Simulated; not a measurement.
Spin states of fluorine, started from a rough parent molecule geometry. Each multiplicity (1, 3) was relaxed separately from this start (or a copy with other small noise):

```xyz
2

F      0.7166     0.0085    -0.0127
F     -0.7166    -0.0085     0.0127
```

Charge 0. Energies are electronic, without zero-point terms. Runs at multiplicity 5 are not shown (unconverged, doubtful or too high), so this orders the listed states alone. The multiplicity alone is fixed; the spatial state is the one that the search reached.

Results with PBE0/def2-TZVP (restricted for the singlet, unrestricted otherwise):

```json
[
 {"state": "singlet", "ΔE (kcal/mol)": "0.0", "<S²>": "0.00", "point group": "D∞h", "bonding": "same bonds", "Hessian": "minimum"},
 {"state": "triplet", "ΔE (kcal/mol)": "34.2", "<S²>": "2.00", "point group": "D∞h", "bonding": "complex of F + F (closest contact F···F 2.3 Å), [F].[F]", "Hessian": "minimum of the loosely bound pieces"}
]
```

- singlet: Distances (Å): F1–F2 1.376.
- triplet: Shortest distance (Å): F1···F2 2.32.

triplet: The electron density has a dipole although the nuclei allow none: the solution may break the symmetry.
triplet: Which piece holds the spin is not read from the run.
triplet: Distances between the pieces and their soft modes are only loosely converged.
